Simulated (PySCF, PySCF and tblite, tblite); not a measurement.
# C₃H₉N: conformers and averaged spectra, part 2 of 4

PySCF and tblite. Atoms count from 0.

## (10) Shieldings, conformer 3: PBE0/pcSseg-1 in chloroform

The job: settings as JSON, then the geometry in Å.

```
{"job": {"xc": "PBE0", "basis": "pcSseg-1", "solvent": "chloroform", "kind": "nmr", "pop": false}, "charge": 0, "multiplicity": 1}
C     -1.539296    -0.417332     0.478388
C     -0.664820     0.669863    -0.124198
N      0.741185     0.481798     0.164786
C      1.373327    -0.592036    -0.560151
H     -2.604863    -0.193883     0.318566
H     -1.354696    -0.498157     1.560262
H     -1.341186    -1.402094     0.028093
H     -0.964805     1.641368     0.301402
H     -0.870416     0.733577    -1.218545
H      1.240919     1.349303    -0.005875
H      0.972904    -1.566447    -0.238604
H      2.451740    -0.606580    -0.342286
H      1.248698    -0.537824    -1.665405
```

Standard output:

```text
coarse grid: 9904 points
cycle   1  E = -174.1892673321  dE =  1.613e-01  |g| = 3.473e-01  |ddm| = 2.875e+00
cycle   2  E = -174.1834026687  dE =  5.865e-03  |g| = 3.938e-01  |ddm| = 6.577e-01
cycle   3  E = -174.2209104816  dE = -3.751e-02  |g| = 3.600e-02  |ddm| = 3.508e-01
cycle   4  E = -174.2210968852  dE = -1.864e-04  |g| = 1.754e-02  |ddm| = 3.145e-02
cycle   5  E = -174.2211585846  dE = -6.170e-05  |g| = 3.702e-03  |ddm| = 1.414e-02
cycle   6  E = -174.2211614742  dE = -2.890e-06  |g| = 4.126e-04  |ddm| = 2.937e-03
final grid: 92968 points
cycle   7  E = -174.2429532844  dE = -2.557e-05  |g| = 7.370e-03  |ddm| = 2.006e-02
cycle   8  E = -174.2429491292  dE =  4.155e-06  |g| = 8.503e-03  |ddm| = 1.280e-02
cycle   9  E = -174.2429672506  dE = -1.812e-05  |g| = 4.134e-04  |ddm| = 6.810e-03
cycle  10  E = -174.2429672783  dE = -2.774e-08  |g| = 1.915e-04  |ddm| = 4.027e-04
cycle  11  E = -174.2429672855  dE = -7.169e-09  |g| = 2.925e-05  |ddm| = 1.374e-04
cycle  12  E = -174.2429672857  dE = -1.760e-10  |g| = 6.842e-06  |ddm| = 3.164e-05
converged SCF energy = -174.2429672857

GIAO shielding tensors (ppm)
atom      isotropic    diamagn.    paramagn.     s11        s22        s33       span
  0 C      169.451     247.352     -77.900    149.368    172.715    186.271     36.904
  1 C      137.664     244.808    -107.145    113.103    131.712    168.176     55.073
  2 N      225.573     319.232     -93.659    195.220    205.484    276.014     80.795
  3 C      149.550     245.278     -95.728    117.193    147.056    184.402     67.209
  4 H       30.307      28.501       1.806     26.341     27.537     37.043     10.702
  5 H       30.478      29.427       1.051     26.912     27.940     36.583      9.671
  6 H       29.874      30.172      -0.298     25.422     29.446     34.754      9.332
  7 H       28.505      29.941      -1.436     23.577     27.767     34.173     10.596
  8 H       28.882      30.369      -1.487     23.802     28.647     34.197     10.395
  9 H       30.818      32.632      -1.815     21.194     29.808     41.451     20.257
 10 H       28.775      30.031      -1.256     24.259     27.771     34.294     10.035
 11 H       28.688      28.481       0.207     24.403     26.547     35.114     10.711
 12 H       29.321      29.232       0.090     25.261     26.769     35.934     10.673
```

Run time: 6.5 s. Hardware: 1 thread of Arm Neoverse V1, shared host; peak memory 0.61 GiB.

In short: HOMO -6.31 eV, LUMO 1.62 eV; dipole 1.17 D.

## (11) Single-point energy, conformer 3: PBE0/def2-SVP in chloroform

Changed since step 10:

```diff
@@ -1,2 +1,2 @@
-{"job": {"xc": "PBE0", "basis": "pcSseg-1", "solvent": "chloroform", "kind": "nmr", "pop": false}, "charge": 0, "multiplicity": 1}
+{"job": {"xc": "PBE0", "basis": "def2-SVP", "solvent": "chloroform", "kind": "sp"}, "charge": 0, "multiplicity": 1}
 C     -1.539296    -0.417332     0.478388
```

Standard output:

```text
coarse grid: 9904 points
cycle   1  E = -174.0892250170  dE =  1.346e-01  |g| = 3.268e-01  |ddm| = 3.308e+00
cycle   2  E = -174.0855835404  dE =  3.641e-03  |g| = 3.623e-01  |ddm| = 7.708e-01
cycle   3  E = -174.1181292665  dE = -3.255e-02  |g| = 3.249e-02  |ddm| = 4.084e-01
cycle   4  E = -174.1182920539  dE = -1.628e-04  |g| = 1.600e-02  |ddm| = 3.803e-02
cycle   5  E = -174.1183462800  dE = -5.423e-05  |g| = 3.439e-03  |ddm| = 1.625e-02
cycle   6  E = -174.1183489204  dE = -2.640e-06  |g| = 3.362e-04  |ddm| = 3.245e-03
final grid: 92968 points
cycle   7  E = -174.1395510146  dE = -2.386e-05  |g| = 7.086e-03  |ddm| = 2.240e-02
cycle   8  E = -174.1395476746  dE =  3.340e-06  |g| = 8.022e-03  |ddm| = 1.543e-02
cycle   9  E = -174.1395643328  dE = -1.666e-05  |g| = 3.801e-04  |ddm| = 8.211e-03
cycle  10  E = -174.1395643584  dE = -2.561e-08  |g| = 1.625e-04  |ddm| = 4.562e-04
cycle  11  E = -174.1395643639  dE = -5.467e-09  |g| = 2.584e-05  |ddm| = 1.504e-04
cycle  12  E = -174.1395643640  dE = -1.465e-10  |g| = 5.713e-06  |ddm| = 3.498e-05
converged SCF energy = -174.1395643640
```

Wall time 3 s (1 thread of Arm Neoverse V1, shared host); peak memory 0.56 GiB.

Key values: HOMO -6.18 eV, LUMO 1.94 eV; dipole 1.09 D.

## (12) Couplings, conformer 1: B3LYP/pcJ-1

The job: settings as JSON, then the geometry in Å.

```
{"job": {"xc": "B3LYP", "basis": "pcJ-1", "kind": "j"}, "charge": 0, "multiplicity": 1}
C     -1.785158     0.060917     0.142407
C     -0.370094     0.427100    -0.259246
N      0.586138    -0.528721     0.246821
C      1.954340    -0.224339    -0.081744
H     -2.516013     0.761207    -0.288237
H     -1.907507     0.088106     1.237964
H     -2.030242    -0.956532    -0.197007
H     -0.149087     1.472099     0.062745
H     -0.290750     0.436857    -1.361383
H      0.478723    -0.617974     1.254940
H      2.298928     0.781848     0.247588
H      2.095775    -0.268398    -1.174614
H      2.627695    -0.973417     0.361801
```

Standard output:

```text
coarse grid: 9904 points
cycle   1  E = -174.4196664769  dE =  1.235e-01  |g| = 4.231e-01  |ddm| = 2.532e+00
cycle   2  E = -174.3953640876  dE =  2.430e-02  |g| = 5.357e-01  |ddm| = 9.057e-01
cycle   3  E = -174.4647034487  dE = -6.934e-02  |g| = 5.492e-02  |ddm| = 5.315e-01
cycle   4  E = -174.4650770265  dE = -3.736e-04  |g| = 3.222e-02  |ddm| = 5.536e-02
cycle   5  E = -174.4652851118  dE = -2.081e-04  |g| = 4.339e-03  |ddm| = 2.276e-02
cycle   6  E = -174.4652886836  dE = -3.572e-06  |g| = 9.500e-04  |ddm| = 3.438e-03
final grid: 92968 points
cycle   7  E = -174.4965642577  dE = -6.866e-05  |g| = 6.012e-03  |ddm| = 1.558e-02
cycle   8  E = -174.4965594902  dE =  4.767e-06  |g| = 7.396e-03  |ddm| = 1.061e-02
cycle   9  E = -174.4965732774  dE = -1.379e-05  |g| = 4.398e-04  |ddm| = 6.073e-03
cycle  10  E = -174.4965732840  dE = -6.589e-09  |g| = 3.967e-04  |ddm| = 5.665e-04
cycle  11  E = -174.4965733149  dE = -3.088e-08  |g| = 2.851e-05  |ddm| = 2.705e-04
cycle  12  E = -174.4965733150  dE = -1.288e-10  |g| = 1.283e-05  |ddm| = 3.014e-05
converged SCF energy = -174.4965733150

Indirect spin-spin couplings (Hz)
  i      j    bonds     total        FC       PSO       DSO        SD
  0 C    1 C    1     39.725    39.986    -0.439     0.178         -
  0 C    2 N    2     -3.461    -3.625     0.141     0.000     0.024
  0 C    3 C    3      6.953     6.997     0.045    -0.088         -
  0 C    4 H    1    131.751   129.919     1.267     0.565         -
  0 C    5 H    1    129.524   127.627     1.297     0.599         -
  0 C    6 H    1    134.945   133.240     1.111     0.593         -
  0 C    7 H    2     -1.015    -0.945     0.143    -0.213         -
  0 C    8 H    2     -4.436    -4.392     0.170    -0.214         -
  0 C    9 H    3      1.945     1.931     0.000     0.013         -
  0 C   10 H    4     -0.368    -0.346     0.251    -0.274         -
  0 C   11 H    4     -0.153    -0.131     0.250    -0.272         -
  0 C   12 H    4      0.645     0.659     0.313    -0.327         -
  1 C    2 N    1     -5.290    -5.034     0.442    -0.087    -0.610
  1 C    3 C    2     -0.823    -0.514    -0.280    -0.029         -
  1 C    4 H    2     -1.062    -1.058     0.185    -0.189         -
  1 C    5 H    2     -4.737    -4.723     0.168    -0.183         -
  1 C    6 H    2     -5.110    -5.113     0.178    -0.175         -
  1 C    7 H    1    131.253   129.791     0.555     0.907         -
  1 C    8 H    1    138.829   137.411     0.516     0.902         -
  1 C    9 H    2     -1.750    -1.712     0.303    -0.341         -
  1 C   10 H    3      3.809     3.847    -0.004    -0.034         -
  1 C   11 H    3      1.578     1.634    -0.014    -0.042         -
  1 C   12 H    3     13.750    13.811     0.474    -0.535         -
  2 N    3 C    1     -5.363    -4.948     0.270    -0.073    -0.612
  2 N    4 H    3     -8.537    -8.572    -0.136     0.185    -0.014
  2 N    5 H    3     -1.739    -1.697    -0.074     0.009     0.023
  2 N    6 H    3     -1.391    -1.425     0.041    -0.023     0.015
  2 N    7 H    2      0.428     0.482    -0.182     0.107     0.021
  2 N    8 H    2     -3.361    -3.268    -0.140     0.052    -0.005
  2 N    9 H    1    -69.419   -65.926    -2.917    -0.370    -0.206
  2 N   10 H    2      0.154     0.274    -0.272     0.134     0.018
  2 N   11 H    2     -2.732    -2.590    -0.217     0.082    -0.007
  2 N   12 H    2     -2.448    -2.359    -0.189     0.093     0.008
  3 C    4 H    4      1.309     1.321     0.329    -0.341         -
  3 C    5 H    4     -0.395    -0.373     0.270    -0.292         -
  3 C    6 H    4     -0.373    -0.350     0.268    -0.291         -
  3 C    7 H    3      3.390     3.415     0.023    -0.048         -
  3 C    8 H    3      1.553     1.599    -0.006    -0.040         -
  3 C    9 H    2     -1.602    -1.523     0.365    -0.444         -
  3 C   10 H    1    132.234   130.764     0.798     0.671         -
  3 C   11 H    1    139.824   138.399     0.763     0.662         -
  3 C   12 H    1    138.828   137.390     0.805     0.632         -
  4 H    5 H    2    -14.562   -14.650     2.671    -2.584         -
  4 H    6 H    2    -13.698   -13.756     2.765    -2.706         -
  4 H    7 H    3      2.176     2.284     0.370    -0.478         -
  4 H    8 H    3      3.737     3.849     0.375    -0.486         -
  4 H    9 H    4     -0.510    -0.411     1.643    -1.742         -
  4 H   10 H    5     -0.231    -0.158     0.903    -0.976         -
  4 H   11 H    5     -0.244    -0.174     0.904    -0.974         -
  5 H    6 H    2    -13.129   -13.213     2.611    -2.527         -
  5 H    7 H    3      5.158     5.280     0.455    -0.577         -
  5 H    8 H    3     16.383    16.511     2.748    -2.876         -
  5 H    9 H    4     -0.193    -0.244    -1.437     1.488         -
  5 H   12 H    5     -0.168    -0.095     0.884    -0.956         -
  6 H    7 H    3     15.472    15.593     2.742    -2.862         -
  6 H    8 H    3      4.631     4.744     0.463    -0.576         -
  6 H    9 H    4     -0.315    -0.214     0.331    -0.432         -
  6 H   12 H    5     -0.174    -0.105     0.864    -0.934         -
  7 H    8 H    2    -12.140   -12.227     1.897    -1.811         -
  7 H    9 H    3      1.645     1.801     0.878    -1.034         -
  7 H   10 H    4      0.752     0.745    -1.151     1.158         -
  7 H   11 H    4      0.484     0.601     0.607    -0.724         -
  7 H   12 H    4     -0.793    -0.657     1.594    -1.730         -
  8 H    9 H    3     15.839    15.946     3.594    -3.701         -
  8 H   10 H    4      0.531     0.649     0.541    -0.658         -
  8 H   11 H    4     -0.178    -0.195    -1.272     1.289         -
  9 H   10 H    3      1.169     1.352     0.995    -1.179         -
  9 H   11 H    3     16.710    16.822     3.601    -3.713         -
  9 H   12 H    3      3.854     3.982     0.446    -0.574         -
 10 H   11 H    2    -11.165   -11.194     2.376    -2.347         -
 10 H   12 H    2    -11.161   -11.173     2.531    -2.520         -
 11 H   12 H    2    -15.574   -15.567     2.484    -2.491         -
```

Run time: 18 s. Hardware: 1 thread of Arm Neoverse V1, shared host; peak memory 0.87 GiB.

This run: HOMO -6.04 eV, LUMO 1.26 eV; dipole 0.90 D.

## (13) Couplings, conformer 2: B3LYP/pcJ-1

The job: settings as JSON, then the geometry in Å.

```
{"job": {"xc": "B3LYP", "basis": "pcJ-1", "kind": "j"}, "charge": 0, "multiplicity": 1}
C      1.457494    -0.125117     0.554678
C      0.446065    -0.526902    -0.516025
N     -0.732052     0.302729    -0.638807
C     -1.622776     0.299429     0.494148
H      1.019900    -0.148789     1.564774
H      1.835467     0.895548     0.378026
H      2.323898    -0.804910     0.554758
H      0.109088    -1.562637    -0.330674
H      0.947940    -0.550422    -1.498564
H     -0.468613     1.254570    -0.882219
H     -1.192335     0.666225     1.451025
H     -1.983975    -0.726667     0.676546
H     -2.507972     0.916308     0.274919
```

Standard output:

```text
coarse grid: 9904 points
cycle   1  E = -174.4176215066  dE =  1.140e-01  |g| = 4.240e-01  |ddm| = 2.521e+00
cycle   2  E = -174.3963032422  dE =  2.132e-02  |g| = 5.251e-01  |ddm| = 8.901e-01
cycle   3  E = -174.4628635754  dE = -6.656e-02  |g| = 5.345e-02  |ddm| = 5.080e-01
cycle   4  E = -174.4632442243  dE = -3.806e-04  |g| = 2.826e-02  |ddm| = 5.264e-02
cycle   5  E = -174.4633990594  dE = -1.548e-04  |g| = 6.714e-03  |ddm| = 2.270e-02
cycle   6  E = -174.4634081640  dE = -9.105e-06  |g| = 7.843e-04  |ddm| = 5.357e-03
final grid: 92968 points
cycle   7  E = -174.4946663290  dE = -7.045e-05  |g| = 5.926e-03  |ddm| = 1.614e-02
cycle   8  E = -174.4946616015  dE =  4.728e-06  |g| = 7.330e-03  |ddm| = 1.039e-02
cycle   9  E = -174.4946750435  dE = -1.344e-05  |g| = 3.264e-04  |ddm| = 5.864e-03
cycle  10  E = -174.4946750482  dE = -4.687e-09  |g| = 2.785e-04  |ddm| = 3.975e-04
cycle  11  E = -174.4946750631  dE = -1.490e-08  |g| = 4.102e-05  |ddm| = 2.002e-04
cycle  12  E = -174.4946750634  dE = -3.097e-10  |g| = 8.292e-06  |ddm| = 3.726e-05
converged SCF energy = -174.4946750634

Indirect spin-spin couplings (Hz)
  i      j    bonds     total        FC       PSO       DSO        SD
  0 C    1 C    1     35.501    35.780    -0.459     0.180         -
  0 C    2 N    2      0.895     0.700     0.222     0.010    -0.037
  0 C    3 C    3      2.178     2.207    -0.018    -0.012         -
  0 C    4 H    1    131.573   129.703     1.256     0.614         -
  0 C    5 H    1    130.528   128.625     1.297     0.606         -
  0 C    6 H    1    130.304   128.442     1.291     0.571         -
  0 C    7 H    2     -0.658    -0.611     0.154    -0.201         -
  0 C    8 H    2     -0.481    -0.372     0.108    -0.216         -
  0 C    9 H    3      1.611     1.504     0.186    -0.080         -
  0 C   10 H    4      0.274     0.217    -0.104     0.160         -
  0 C   11 H    4      0.718     0.721     0.139    -0.143         -
  0 C   12 H    4     -0.650    -0.617     0.302    -0.335         -
  1 C    2 N    1     -5.492    -5.050     0.289    -0.086    -0.645
  1 C    3 C    2     -1.090    -0.835    -0.223    -0.032         -
  1 C    4 H    2     -4.327    -4.321     0.165    -0.171         -
  1 C    5 H    2     -4.265    -4.256     0.159    -0.168         -
  1 C    6 H    2     -1.177    -1.198     0.198    -0.177         -
  1 C    7 H    1    136.829   135.411     0.523     0.895         -
  1 C    8 H    1    139.245   137.840     0.541     0.864         -
  1 C    9 H    2     -0.709    -0.702     0.351    -0.358         -
  1 C   10 H    3      1.787     1.847     0.038    -0.098         -
  1 C   11 H    3      2.383     2.399     0.012    -0.027         -
  1 C   12 H    3     12.937    13.006     0.465    -0.534         -
  2 N    3 C    1     -5.847    -5.397     0.226    -0.074    -0.602
  2 N    4 H    3     -0.732    -0.805     0.007     0.043     0.023
  2 N    5 H    3     -0.830    -0.804    -0.055     0.028     0.001
  2 N    6 H    3     -2.794    -2.889    -0.072     0.189    -0.022
  2 N    7 H    2     -2.224    -2.122    -0.153     0.051    -0.001
  2 N    8 H    2     -3.394    -3.372    -0.100     0.057     0.022
  2 N    9 H    1    -71.266   -67.709    -2.962    -0.365    -0.231
  2 N   10 H    2      0.055     0.175    -0.268     0.132     0.016
  2 N   11 H    2     -2.594    -2.436    -0.227     0.078    -0.009
  2 N   12 H    2     -3.132    -3.037    -0.195     0.088     0.012
  3 C    6 H    4      0.249     0.280     0.294    -0.326         -
  3 C    7 H    3      2.988     2.985     0.035    -0.031         -
  3 C    8 H    3     11.613    11.680     0.492    -0.559         -
  3 C    9 H    2     -0.622    -0.592     0.414    -0.444         -
  3 C   10 H    1    132.752   131.263     0.793     0.696         -
  3 C   11 H    1    138.381   136.937     0.764     0.681         -
  3 C   12 H    1    139.565   138.129     0.793     0.643         -
  4 H    5 H    2    -12.901   -13.014     2.553    -2.440         -
  4 H    6 H    2    -14.532   -14.636     2.628    -2.524         -
  4 H    7 H    3      4.643     4.755     0.418    -0.530         -
  4 H    8 H    3     16.519    16.647     2.719    -2.847         -
  4 H    9 H    4     -0.358    -0.168     0.759    -0.949         -
  4 H   10 H    5     -0.179    -0.326    -2.127     2.275         -
  4 H   12 H    5     -0.210    -0.140     0.961    -1.030         -
  5 H    6 H    2    -14.556   -14.651     2.661    -2.566         -
  5 H    7 H    3     15.664    15.788     2.716    -2.840         -
  5 H    8 H    3      4.537     4.649     0.513    -0.625         -
  5 H    9 H    4     -0.194    -0.185    -1.113     1.105         -
  6 H    7 H    3      2.528     2.620     0.397    -0.489         -
  6 H    8 H    3      2.842     2.946     0.366    -0.470         -
  6 H    9 H    4     -0.772    -0.659     1.584    -1.696         -
  6 H   10 H    5     -0.262    -0.205     0.931    -0.988         -
  6 H   12 H    5     -0.188    -0.093     1.436    -1.531         -
  7 H    8 H    2    -16.543   -16.589     1.983    -1.937         -
  7 H    9 H    3     15.347    15.452     3.588    -3.694         -
  7 H   10 H    4      0.273     0.418     0.619    -0.763         -
  8 H    9 H    3      2.428     2.543     0.521    -0.636         -
  8 H   10 H    4     -0.630    -0.484     1.784    -1.929         -
  8 H   12 H    4      0.407     0.488     1.796    -1.877         -
  9 H   10 H    3      1.271     1.446     0.935    -1.110         -
  9 H   11 H    3     16.412    16.511     3.621    -3.720         -
  9 H   12 H    3      3.064     3.187     0.538    -0.661         -
 10 H   11 H    2    -10.987   -11.021     2.315    -2.280         -
 10 H   12 H    2    -11.242   -11.268     2.450    -2.424         -
 11 H   12 H    2    -15.993   -15.987     2.433    -2.439         -
```

Run time: 17 s. Hardware: 1 thread of Arm Neoverse V1, shared host; peak memory 0.79 GiB.

In short: HOMO -5.93 eV, LUMO 1.18 eV; dipole 0.93 D.

[end of part 2 of 4]
